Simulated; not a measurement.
We consider zinc-blende CuCl, described by r²SCAN (PAW).

A relaxed, unreconstructed slab of the (110) face has 16 atoms, two equal faces of 20.296 Å² each and an energy of -61726.9622 eV. A bulk cell of 4 atoms with the same orientation and in-plane k mesh has -15431.7267 eV. Energies are extrapolated to zero smearing.

Run with plane-wave cutoff 500 eV, 6×8×1 k mesh (along the axes of the cell as run), gaussian smearing 0.02 eV, scalar-relativistic PAW data made under PBE.

Worked out: γ = (E_slab − N E_bulk per atom)/2A = [-61726.9622 − 16 × (-15431.7267/4)]/(2 × 20.296) = -0.0014 eV/Å². With 16.022 J/m² per eV/Å² this is -0.02 J/m², or -0.03 eV per surface cell and face.

The program is a code for electronic structure.
